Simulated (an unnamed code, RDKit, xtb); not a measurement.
System: C4H4O, net charge 0, singlet state. SMILES: c1ccoc1

Atoms: O1, C2, C3, C4, C5, H6, H7, H8, H9. Bonds: O1-C2, O1-C3, C2-C4, C2-H6, C3-C5, C3-H7, C4-C5, C4-H8, C5-H9.

Optimised bond lengths (Å) and angles (degrees) at several levels: GFN-FF with xtb; MMFF94 with RDKit; UFF with RDKit; GFN1-xTB with xtb; GFN2-xTB with xtb; B3LYP-D3(BJ)/def2-TZVP with the unnamed code.

```csv
coordinate,GFN-FF,MMFF94,UFF,GFN1-xTB,GFN2-xTB,B3LYP-D3(BJ)/def2-TZVP
O1-C2,1.362,1.358,1.313,1.348,1.343,1.362
C2-C4,1.374,1.376,1.379,1.360,1.360,1.355
C2-H6,1.084,1.081,1.082,1.078,1.072,1.075
C4-C5,1.393,1.416,1.378,1.423,1.417,1.433
C4-H8,1.078,1.081,1.082,1.077,1.071,1.077
C2-O1-C3,106.3,106.8,108.8,107.3,107.0,106.9
O1-C2-C4,110.2,110.4,109.6,110.4,110.7,110.3
```
